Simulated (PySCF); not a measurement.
# C4H9NO (isobutyramide) at 6 levels

We compute a comparison of 6 runs (HF/STO-3G, HF/3-21G, HF/def2-SVP, B3LYP/6-31G*, TPSS/6-311G**) of C4H9NO (isobutyramide). The job is set up through a Python script.

Program for the calculation: PySCF 2.14.0.

1 further run of the same task is left out (set aside as unsound or not needed).

## Step 1: The system as given

C4H9NO has 15 atoms, charge 0, and is taken as a singlet. SMILES: `CC(C)C(N)=O`. The coordinates come from a PBE0-D4/def2-TZVP relaxation. This is one conformer, not always the lowest.

Bond lengths: C1–C2 1.524 Å, C2–C3 1.523 Å, C2–C4 1.521 Å, C4–N5 1.356 Å, C4–O6 1.213 Å, C1–H7 1.093 Å, C1–H8 1.092 Å, C1–H9 1.092 Å, C2–H10 1.096 Å, C3–H11 1.092 Å, C3–H12 1.093 Å, C3–H13 1.091 Å, N5–H14 1.005 Å, N5–H15 1.002 Å. Some angles: C1–C2–C3 111.4°, C1–C2–C4 109.1°, C3–C2–C4 109.1°, C2–C4–N5 115.8°, C2–C4–O6 122.1°, N5–C4–O6 122.2°, C1–C2–H10 109.0°, C3–C2–H10 109.0°, C4–C2–H10 109.3°, C2–C1–H7 111.6°.

## Step 2: Energy and gradient at HF/STO-3G (run 1)

run.py

```python
from pyscf import gto, scf

mol = gto.M(
    atom='''
C     -1.675167    -2.564377    -0.016006
C      0.288864    -0.502970    -0.442895
C     -0.150347     0.864758    -2.937768
C      0.138026     1.396205     1.708369
N      2.259205     1.646348     3.123169
O     -1.761697     2.609050     2.130836
H     -1.329876    -3.593031     1.740476
H     -1.647482    -3.919368    -1.573159
H     -3.556106    -1.724980     0.093334
H      2.174168    -1.361359    -0.466252
H     -0.117730    -0.474000    -4.508792
H      1.292724     2.300269    -3.283361
H     -1.988502     1.799983    -2.907192
H      2.247149     2.880188     4.567997
H      3.826771     0.643282     2.771227
''',
    max_memory=1860,
    unit='bohr',
    basis='sto-3g',
    charge=0,
    verbose=4,
    spin=0,
)

mf = scf.RHF(mol)
mf.conv_tol = 1e-10
mf.kernel()
if not mf.converged:
    mf = mf.newton().run(mf.mo_coeff, mf.mo_occ)

energy = mf.e_tot
print(f'total energy: {energy:.8f} hartree')
grad = mf.nuc_grad_method().kernel()
mf.analyze()
```

Run with:

```
$ OMP_NUM_THREADS=1 python run.py
```

The log of the run:

```text
PySCF version 2.14.0

[... 72 lines left out ...]
total energy: -282.43135707 hartree
[... 16 lines left out ...]
Two-electron Coulomb Energy =          387.339609131964721
[... 6 lines left out ...]
MO #4   energy= -11.0597042959935  occ= 2
[... 4 lines left out ...]
MO #9   energy= -1.03522347712188  occ= 2
[... 4 lines left out ...]
MO #14  energy= -0.627430028376582 occ= 2
[... 4 lines left out ...]
MO #19  energy= -0.483055312127171 occ= 2
[... 4 lines left out ...]
MO #24  energy= -0.296676585642    occ= 2
[... 4 lines left out ...]
MO #29  energy= 0.673297258144185  occ= 0
[... 4 lines left out ...]
MO #34  energy= 0.760427060030196  occ= 0
[... 4 lines left out ...]
MO #39  energy= 1.06402771113717   occ= 0
[... 18 lines left out ...]
pop of  3 C 2s            1.01753
pop of  3 C 2px           0.89264
pop of  3 C 2py           0.93031
pop of  3 C 2pz           0.93280
pop of  4 N 1s            1.99986
pop of  4 N 2s            1.22466
pop of  4 N 2px           1.18276
pop of  4 N 2py           1.48672
pop of  4 N 2pz           1.38492
pop of  5 O 1s            1.99991
pop of  5 O 2s            1.75378
pop of  5 O 2px           1.43759
pop of  5 O 2py           1.41958
pop of  5 O 2pz           1.64466
pop of  6 H 1s            0.96783
pop of  7 H 1s            0.96737
pop of  8 H 1s            0.95876
pop of  9 H 1s            0.97787
pop of  10 H 1s           0.96738
pop of  11 H 1s           0.96782
pop of  12 H 1s           0.95871
pop of  13 H 1s           0.85517
pop of  14 H 1s           0.85909
 ** Mulliken atomic charges  **
charge of    0C =     -0.09803
charge of    1C =     -0.01631
charge of    2C =     -0.09804
charge of    3C =      0.22683
charge of    4N =     -0.27892
charge of    5O =     -0.25552
charge of    6H =      0.03217
charge of    7H =      0.03263
charge of    8H =      0.04124
charge of    9H =      0.02213
charge of   10H =      0.03262
charge of   11H =      0.03218
charge of   12H =      0.04129
charge of   13H =      0.14483
charge of   14H =      0.14091
Dipole moment(X, Y, Z, Debye):  2.41259, -1.15269, -0.07961
```

Run time: 3.9 s. Hardware: 1 thread of Intel Xeon at 2.70GHz, shared host; peak memory 0.12 GiB.

## Step 3: Energy and forces at HF/3-21G (run 2)

run.py

```python
# isobutyramide
import pyscf.grad
from pyscf import gto

mol = gto.M(
    atom='''
C   -0.886460  -1.357010  -0.008470
C    0.152860  -0.266160  -0.234370
C   -0.079560   0.457610  -1.554600
C    0.073040   0.738840   0.904030
N    1.195520   0.871210   1.652710
O   -0.932250   1.380650   1.127590
H   -0.703740  -1.901350   0.921020
H   -0.871810  -2.074040  -0.832480
H   -1.881810  -0.912820   0.049390
H    1.150520  -0.720400  -0.246730
H   -0.062300  -0.250830  -2.385950
H    0.684080   1.217250  -1.737480
H   -1.052270   0.952510  -1.538420
H    1.189140   1.524130   2.417280
H    2.025040   0.340410   1.466470
''',
    charge=0,
    basis='3-21g',
    verbose=4,
    max_memory=1860,
)

calc0 = mol.RHF()
calc0.conv_tol = 1e-10
calc0.kernel()
if not calc0.converged:
    calc0 = calc0.newton().run(calc0.mo_coeff, calc0.mo_occ)

etot = calc0.e_tot
print(f'total energy: {etot:.8f} hartree')
grad = calc0.Gradients().kernel()
dip = calc0.dip_moment()
pop, q = calc0.mulliken_pop()
```

Run with:

```
$ OMP_NUM_THREADS=1 python run.py
```

The log of the run:

```text
PySCF version 2.14.0

[... 71 lines left out ...]
converged SCF energy = -284.457355144677
total energy: -284.45735514 hartree
[... 11 lines left out ...]
Dipole moment(X, Y, Z, Debye):  3.36371, -1.74644, -0.27349
[... 49 lines left out ...]
pop of  5 O 2px           0.68102
pop of  5 O 2py           0.66425
pop of  5 O 2pz           0.74009
pop of  5 O 3px           0.82366
pop of  5 O 3py           0.84557
pop of  5 O 3pz           0.91736
pop of  6 H 1s            0.46891
pop of  6 H 2s            0.32800
pop of  7 H 1s            0.46858
pop of  7 H 2s            0.32955
pop of  8 H 1s            0.46420
pop of  8 H 2s            0.30278
pop of  9 H 1s            0.47022
pop of  9 H 2s            0.32026
pop of  10 H 1s           0.46860
pop of  10 H 2s           0.32965
pop of  11 H 1s           0.46890
pop of  11 H 2s           0.32798
pop of  12 H 1s           0.46419
pop of  12 H 2s           0.30268
pop of  13 H 1s           0.43380
pop of  13 H 2s           0.20697
pop of  14 H 1s           0.44156
pop of  14 H 2s           0.20781
 ** Mulliken atomic charges  **
charge of    0C =     -0.53998
charge of    1C =     -0.44388
charge of    2C =     -0.53996
charge of    3C =      0.91219
charge of    4N =     -0.93613
charge of    5O =     -0.64761
charge of    6H =      0.20309
charge of    7H =      0.20187
charge of    8H =      0.23302
charge of    9H =      0.20952
charge of   10H =      0.20175
charge of   11H =      0.20312
charge of   12H =      0.23313
charge of   13H =      0.35924
charge of   14H =      0.35063
```

Run time: 4.2 s. Hardware: 1 thread of Intel Xeon at 2.70GHz, shared host; peak memory 0.14 GiB.

Runs 3 to 4 aren't shown in full; the table further down has their settings and results.

## Step 4: Energy and gradient at B3LYP/6-31G(d) (Cartesian functions) (run 5)

mol.xyz

```xyz
15

C     -0.886460    -1.357010    -0.008470
C      0.152860    -0.266160    -0.234370
C     -0.079560     0.457610    -1.554600
C      0.073040     0.738840     0.904030
N      1.195520     0.871210     1.652710
O     -0.932250     1.380650     1.127590
H     -0.703740    -1.901350     0.921020
H     -0.871810    -2.074040    -0.832480
H     -1.881810    -0.912820     0.049390
H      1.150520    -0.720400    -0.246730
H     -0.062300    -0.250830    -2.385950
H      0.684080     1.217250    -1.737480
H     -1.052270     0.952510    -1.538420
H      1.189140     1.524130     2.417280
H      2.025040     0.340410     1.466470
```

run.py

```python
# isobutyramide
import pyscf.grad
from pyscf import gto, dft

mol = gto.M(
    atom='mol.xyz',
    max_memory=1860,
    verbose=4,
    basis='6-31g*',
    cart=True,
    spin=0,
)

calc0 = dft.RKS(mol)
calc0.xc = 'b3lyp'
calc0.conv_tol = 1e-10
calc0.grids.level = 5
calc0.kernel()
if not calc0.converged:
    calc0 = calc0.newton().run(calc0.mo_coeff, calc0.mo_occ)

energy = calc0.e_tot
print('E(%s) = %.9f' % ('B3LYP', energy))
grad = calc0.Gradients().kernel()
dip = calc0.dip_moment()
pop, q = calc0.mulliken_pop()
```

Run with:

```
$ OMP_NUM_THREADS=1 python run.py
```

The log of the run:

```text
PySCF version 2.14.0

[... 86 lines left out ...]
converged SCF energy = -287.840248807564
[... 13 lines left out ...]
Dipole moment(X, Y, Z, Debye):  3.21473, -1.42670,  0.02296
[... 85 lines left out ...]
pop of  5  O 3dxx        -0.00489
pop of  5  O 3dxy         0.00853
pop of  5  O 3dxz         0.00622
pop of  5  O 3dyy        -0.00880
pop of  5  O 3dyz         0.00234
pop of  5  O 3dzz        -0.01312
pop of  6  H 1s           0.52860
pop of  6  H 2s           0.32683
pop of  7  H 1s           0.52845
pop of  7  H 2s           0.32951
pop of  8  H 1s           0.52375
pop of  8  H 2s           0.30237
pop of  9  H 1s           0.53867
pop of  9  H 2s           0.35051
pop of  10  H 1s          0.52846
pop of  10  H 2s          0.32960
pop of  11  H 1s          0.52859
pop of  11  H 2s          0.32681
pop of  12  H 1s          0.52373
pop of  12  H 2s          0.30232
pop of  13  H 1s          0.50181
pop of  13  H 2s          0.15941
pop of  14  H 1s          0.50767
pop of  14  H 2s          0.15871
 ** Mulliken atomic charges  **
charge of    0C =     -0.44332
charge of    1C =     -0.15640
charge of    2C =     -0.44333
charge of    3C =      0.60342
charge of    4N =     -0.74893
charge of    5O =     -0.51565
charge of    6H =      0.14458
charge of    7H =      0.14205
charge of    8H =      0.17388
charge of    9H =      0.11082
charge of   10H =      0.14194
charge of   11H =      0.14459
charge of   12H =      0.17396
charge of   13H =      0.33878
charge of   14H =      0.33362
```

Wall time 66 s (1 thread of Intel Xeon at 2.70GHz, shared host); peak memory 1.1 GiB.

## Step 5: Energy and forces at TPSS/6-311G(d,p) (run 6)

start.xyz

```xyz
15
C4H9NO
C     -0.886460    -1.357010    -0.008470
C      0.152860    -0.266160    -0.234370
C     -0.079560     0.457610    -1.554600
C      0.073040     0.738840     0.904030
N      1.195520     0.871210     1.652710
O     -0.932250     1.380650     1.127590
H     -0.703740    -1.901350     0.921020
H     -0.871810    -2.074040    -0.832480
H     -1.881810    -0.912820     0.049390
H      1.150520    -0.720400    -0.246730
H     -0.062300    -0.250830    -2.385950
H      0.684080     1.217250    -1.737480
H     -1.052270     0.952510    -1.538420
H      1.189140     1.524130     2.417280
H      2.025040     0.340410     1.466470
```

calc.py

```python
from pyscf import gto, dft

mol = gto.Mole()
mol.atom = 'start.xyz'
mol.verbose = 4
mol.basis = '6-311g**'
mol.spin = 0
mol.charge = 0
mol.max_memory = 1860
mol.build()

mf = dft.RKS(mol, xc='tpss')
mf.conv_tol = 1e-10
mf.grids.level = 5
mf.kernel()
if not mf.converged:
    mf = mf.newton().run(mf.mo_coeff, mf.mo_occ)

e_final = mf.e_tot
print(f'total energy: {e_final:.8f} hartree')
grad = mf.nuc_grad_method().kernel()
dip = mf.dip_moment()
pop, q = mf.mulliken_pop()
```

Run with:

```
$ OMP_NUM_THREADS=1 python calc.py
```

The log of the run:

```text
PySCF version 2.14.0

[... 88 lines left out ...]
converged SCF energy = -287.963649837912
total energy: -287.96364984 hartree
[... 12 lines left out ...]
Dipole moment(X, Y, Z, Debye):  3.23691, -1.40037,  0.06536
[... 139 lines left out ...]
pop of  11 H 1s           0.27804
pop of  11 H 2s           0.48924
pop of  11 H 3s           0.10619
pop of  11 H 2px          0.00827
pop of  11 H 2py          0.00854
pop of  11 H 2pz          0.00500
pop of  12 H 1s           0.27720
pop of  12 H 2s           0.46829
pop of  12 H 3s           0.10391
pop of  12 H 2px          0.01048
pop of  12 H 2py          0.00647
pop of  12 H 2pz          0.00466
pop of  13 H 1s           0.27654
pop of  13 H 2s           0.38500
pop of  13 H 3s           0.07134
pop of  13 H 2px          0.00734
pop of  13 H 2py          0.01543
pop of  13 H 2pz          0.01630
pop of  14 H 1s           0.27826
pop of  14 H 2s           0.40282
pop of  14 H 3s           0.05543
pop of  14 H 2px          0.01604
pop of  14 H 2py          0.01454
pop of  14 H 2pz          0.01039
 ** Mulliken atomic charges  **
charge of    0C =     -0.26167
charge of    1C =     -0.26195
charge of    2C =     -0.26173
charge of    3C =      0.38937
charge of    4N =     -0.44867
charge of    5O =     -0.38108
charge of    6H =      0.10468
charge of    7H =      0.10463
charge of    8H =      0.12894
charge of    9H =      0.09870
charge of   10H =      0.10451
charge of   11H =      0.10472
charge of   12H =      0.12900
charge of   13H =      0.22805
charge of   14H =      0.22252
```

Wall time 3.4 min (1 thread of Intel Xeon at 2.70GHz, shared host); peak memory 2.1 GiB.

## Step 6: All runs side by side

```csv
run,level,integration grid,Cartesian functions,energy (Eh),dipole moment (D),HOMO energy (eV),LUMO energy (eV),wall time
1,HF/STO-3G,–,no,-282.431357,2.67,-8.07,9.40,3.9 s
2,HF/3-21G,–,no,-284.457355,3.80,-10.69,5.88,4.2 s
3,HF/def2-SVP,–,no,-285.838921,3.97,-11.15,4.39,30 s
4,B3LYP/6-31G* (spherical functions),5,no,-287.834951,3.51,-6.54,1.11,67 s
5,B3LYP/6-31G* (Cartesian functions),5,yes,-287.840249,3.52,-6.55,1.10,66 s
6,TPSS/6-311G**,5,no,-287.963650,3.53,-5.52,0.13,3.4 min
```

## Step 7: Outcome

```
                       quantity          value
            run 6: total energy  -287.96365 Eh
           run 6: dipole moment         3.53 D
             run 6: HOMO energy       -5.52 eV
             run 6: LUMO energy        0.13 eV
           run 6: HOMO–LUMO gap        5.65 eV
run 6: largest force on an atom     1.270 eV/Å
```

**Reading.** The dipole moment (its size) runs from 2.67 D (HF/STO-3G) to 3.97 D (HF/def2-SVP). The HOMO–LUMO gap runs from 5.65 eV (TPSS/6-311G**) to 17.47 eV (HF/STO-3G). The two ends differ in method and basis. Totals of different functionals can't be ranked against each other. In run 1 the basis is minimal, so the values are rough. All runs together took 6.2 min, the longest 3.4 min.
